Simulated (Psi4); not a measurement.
**C3H6O (cyclopropanol): HSE06/6-31G(d) (spherical functions)**

Aim: the energy change on altering one bond length of C3H6O (cyclopropanol) at HSE06/6-31G* (spherical functions), from 2 runs. 

The calculation is run with Psi4 1.11.

1 further run of the same task is left out (set aside as unsound or not needed).

## Step 1: The structure to begin with

C3H6O: 10 atoms, total charge 0, spin state singlet. As SMILES, `OC1CC1`. The shape is that of a PBE0-D4/def2-TZVP optimisation. This is one conformer, not always the lowest.

Bond lengths: O1–C2 1.393 Å, C2–C3 1.496 Å, C2–C4 1.484 Å, C3–C4 1.506 Å, O1–H5 0.961 Å, C2–H6 1.088 Å, C3–H7 1.083 Å, C3–H8 1.083 Å, C4–H9 1.082 Å, C4–H10 1.083 Å. Some angles: O1–C2–C3 119.4°, O1–C2–C4 116.1°, C3–C2–C4 60.7°, C2–C3–C4 59.2°, C2–C4–C3 60.0°, O1–C2–H6 114.9°, C3–C2–H6 117.6°, C4–C2–H6 117.5°, C2–O1–H5 108.1°, C2–C3–H7 118.7°.

## Step 2: Energy and forces at HSE06/6-31G(d) (spherical functions)

Input file input.inp:

```
memory 2.2 GB

molecule system {
  0 1
  O     -0.629730     1.024550    -1.228680
  C     -0.551460     0.357980    -0.008220
  C      0.184610    -0.941840     0.071850
  C      0.787530     0.320620     0.629880
  H     -1.263000     0.560590    -1.782990
  H     -1.414620     0.488780     0.641340
  H     -0.170770    -1.699780     0.759090
  H      0.608360    -1.318730    -0.850920
  H      0.854450     0.438620     1.703810
  H      1.594630     0.769200     0.064850
  symmetry c1
}

set globals {
  puream true
  e_convergence 1e-09
  d_convergence 1e-08
  scf_type pk
  dft_radial_points 99
  dft_spherical_points 590
}

gradient('hse06/6-31G*')
print_variables()
```

Command:

```console
$ psi4 -i input.inp -o input.out -n 1
```

input.out:

```text
[...]
  Running in c1 symmetry.
[...]
  Nuclear repulsion =  124.895450497673778
[...]
  Multiplicity = 1
[...]
  Nalpha       = 16
  Nbeta        = 16
[...]
    Number of basis functions: 68
[...]
   @RKS iter   1:  -192.62428753993009   -2.83082e-02   1.07961e-02 DIIS/ADIIS
[...]
   @RKS iter  10:  -192.89344774996744   -5.62181e-11   9.62565e-09 DIIS
[...]
    Orbital Energies [Eh]
    ---------------------
    Doubly Occupied:
       1A    -19.199519     2A    -10.258646     3A    -10.205882
       4A    -10.204719     5A     -1.037557     6A     -0.851406
       7A     -0.607047     8A     -0.592468     9A     -0.523981
      10A     -0.480482    11A     -0.429567    12A     -0.378584
      13A     -0.357356    14A     -0.324522    15A     -0.274980
      16A     -0.250308
[...]
  @RKS Final Energy:  -192.89344774996744
   => Energetics <=
    Nuclear Repulsion Energy =            124.8954504976737780
    One-Electron Energy =                -508.5075951417057922
    Two-Electron Energy =                 211.6845635425222270
    DFT Exchange-Correlation Energy =     -20.9658666484576521
    Empirical Dispersion Energy =           0.0000000000000000
    VV10 Nonlocal Energy =                  0.0000000000000000
    Total Energy =                       -192.8934477499674358
[...]
 Multipole Moments:
 ------------------------------------------------------------------------------------
     Multipole            Electronic (a.u.)      Nuclear  (a.u.)        Total (a.u.)
 ------------------------------------------------------------------------------------
 L = 1.  Multiply by 2.5417464519 to convert [e a0] to [Debye]
 Dipole X            :         -0.9962540            0.6598380           -0.3364160
 Dipole Y            :          1.4133963           -1.9174560           -0.5040597
 Dipole Z            :         -1.4937388            1.5424705            0.0487317
 Magnitude           :                                                    0.6079693
[...]
  -Total Gradient:
     Atom            X                  Y                   Z
    ------   -----------------  -----------------  -----------------
       1       -0.004725294832    -0.004441282900    -0.002092915001
       2        0.002969613956    -0.001425085742     0.003056337356
       3       -0.000361342825     0.000868656517    -0.000382200684
       4       -0.001148735634     0.000204312118    -0.000147102295
       5        0.003793415669     0.003404055227     0.002307608542
       6        0.001883460039    -0.000157152853    -0.001737037140
       7        0.000504491602     0.002027027934    -0.001380357037
       8       -0.000828390111     0.001029721437     0.001830020437
       9       -0.000410183254    -0.000452586909    -0.002343354396
      10       -0.001690900949    -0.001068724028     0.000883405333
[...]
```

Wall time 44 s (1 thread of AMD EPYC 7R43 (Zen 3), shared host); peak memory 1.3 GiB.

## Step 3: The distorted shape: a single-point energy at HSE06/6-31G(d) (spherical functions)

Input file c3h6o.xyz:

```xyz
10
C3H6O
O     -0.500239     1.004927    -1.326127
C     -0.421969     0.338357    -0.105667
C      0.314101    -0.961463    -0.025597
C      0.917021     0.300997     0.532433
H     -1.133509     0.540967    -1.880437
H     -1.414620     0.488780     0.641340
H     -0.041279    -1.719403     0.661643
H      0.737851    -1.338353    -0.948367
H      0.983941     0.418997     1.606363
H      1.724121     0.749577    -0.032597
```

Input file c3h6o.py:

```python
import psi4

psi4.set_memory(2200000000)
psi4.set_num_threads(1)
psi4.set_output_file('psi4.out', False)

with open('c3h6o.xyz') as f:
    atoms = ''.join(f.readlines()[2:])
mol = psi4.geometry('0 1\n' + atoms + 'symmetry c1')

psi4.set_options({
    'basis': '6-31G*',
    'puream': True,
    'e_convergence': 1e-09,
    'd_convergence': 1e-08,
    'scf_type': 'pk',
    'dft_radial_points': 99,
    'dft_spherical_points': 590,
})

result, w = psi4.energy("hse06", return_wfn=True)
psi4.oeprop(w, "MULLIKEN_CHARGES", "WIBERG_LOWDIN_INDICES", "QUADRUPOLE", title="HSE06")
print(f'hse06 energy: {result:.10f} Eh')
for k, v in sorted(psi4.core.scalar_variables().items()):
    print(f'{k:45s} {v:18.10f}')
```

Command:

```console
$ python c3h6o.py
```

psi4.out, shortened:

```text
[...]
  Running in c1 symmetry.
[...]
  Nuclear repulsion =  124.194797137071689
[...]
  Multiplicity = 1
[...]
  Nalpha       = 16
  Nbeta        = 16
[...]
    Number of basis functions: 68
[...]
   @RKS iter   1:  -192.60345531368196   -6.42226e-02   1.09541e-02 DIIS/ADIIS
[...]
   @RKS iter  11:  -192.88183002853776   -4.22631e-11   2.61407e-09 DIIS
[...]
  @RKS Final Energy:  -192.88183002853776
   => Energetics <=
    Nuclear Repulsion Energy =            124.1947971370716886
    One-Electron Energy =                -507.0949030284297123
    Two-Electron Energy =                 210.9421800341722246
    DFT Exchange-Correlation Energy =     -20.9239041713519782
    Empirical Dispersion Energy =           0.0000000000000000
    VV10 Nonlocal Energy =                  0.0000000000000000
    Total Energy =                       -192.8818300285377632
[...]
 Multipole Moments:
 ------------------------------------------------------------------------------------
     Multipole            Electronic (a.u.)      Nuclear  (a.u.)        Total (a.u.)
 ------------------------------------------------------------------------------------
 L = 1.  Multiply by 2.5417464519 to convert [e a0] to [Debye]
 Dipole X            :         -0.8249306            0.5511021           -0.2738285
 Dipole Y            :          1.3846737           -1.9009782           -0.5163045
 Dipole Z            :         -1.6198330            1.6242985            0.0044655
 Magnitude           :                                                    0.5844419
 L = 2.  Multiply by 1.3450342976 to convert [e a0^2] to [Debye ang]
 Quadrupole XX       :        -75.6625065           58.5367756          -17.1257309
 Quadrupole XY       :         21.4826039          -20.8555990            0.6270049
[...]
  Mulliken Charges: (a.u.)
   Center  Symbol    Alpha    Beta     Spin     Total
       1     O     4.31683  4.31683  0.00000 -0.63367
       2     C     2.94550  2.94550  0.00000  0.10899
       3     C     3.19486  3.19486  0.00000 -0.38973
       4     C     3.18591  3.18591  0.00000 -0.37181
       5     H     0.29139  0.29139  0.00000  0.41723
       6     H     0.44032  0.44032  0.00000  0.11937
       7     H     0.40990  0.40990  0.00000  0.18020
       8     H     0.40674  0.40674  0.00000  0.18653
       9     H     0.40774  0.40774  0.00000  0.18453
      10     H     0.40082  0.40082  0.00000  0.19836
[...]
```

Standard output:

```text
hse06 energy: -192.8818300285 Eh
CURRENT ENERGY                                   -192.8818300285
CURRENT REFERENCE ENERGY                         -192.8818300285
DD SOLVATION ENERGY                                 0.0000000000
DFT FUNCTIONAL TOTAL ENERGY                      -192.8818300285
DFT TOTAL ENERGY                                 -192.8818300285
DFT VV10 ENERGY                                     0.0000000000
DFT XC ENERGY                                     -20.9239041714
GRID ELECTRONS ALPHA                               15.9999994079
GRID ELECTRONS BETA                                15.9999994079
GRID ELECTRONS TOTAL                               31.9999988159
NUCLEAR REPULSION ENERGY                          124.1947971371
ONE-ELECTRON ENERGY                              -507.0949030284
PCM POLARIZATION ENERGY                             0.0000000000
PE ENERGY                                           0.0000000000
SCF ITERATION ENERGY                             -192.8818300285
SCF ITERATIONS                                     11.0000000000
SCF TOTAL ENERGY                                 -192.8818300285
TWO-ELECTRON ENERGY                               210.9421800342
XC GRID RADIAL POINTS                              99.0000000000
XC GRID SPHERICAL POINTS                          590.0000000000
XC GRID TOTAL POINTS                           547442.0000000000
```

It took 41 s on 1 thread of AMD EPYC 7R43 (Zen 3), shared host; peak memory 1.3 GiB.

## Step 4: Summary of results

At HSE06/6-31G* (spherical functions):

| quantity | value |
| --- | --- |
| first shape: total energy | -192.89345 Eh |
| first shape: dipole moment | 1.55 D |
| first shape: HOMO energy | -6.81 eV |
| first shape: LUMO energy | 2.31 eV |
| first shape: HOMO–LUMO gap | 9.13 eV |
| first shape: largest force on an atom | 0.350 eV/Å |
| distorted shape: total energy | -192.88183 Eh |
| distorted shape: dipole moment | 1.49 D |
| distorted shape: HOMO energy | -6.82 eV |
| distorted shape: LUMO energy | 2.05 eV |
| distorted shape: HOMO–LUMO gap | 8.87 eV |
| energy change with the C2–H6 bond stretched from 1.088 to 1.251 Å | 0.316 eV |

With the C2–H6 bond stretched from 1.088 to 1.251 Å the energy rises by 0.32 eV (7.3 kcal/mol). The first shape isn't relaxed at this level, so the change isn't measured from a minimum. The largest force (first shape) is 0.35 eV/Å: the shape isn't a stationary point for this species at this level. Mulliken charges (distorted shape) run from -0.63 on O1 to +0.42 on H5; they depend strongly on the basis.
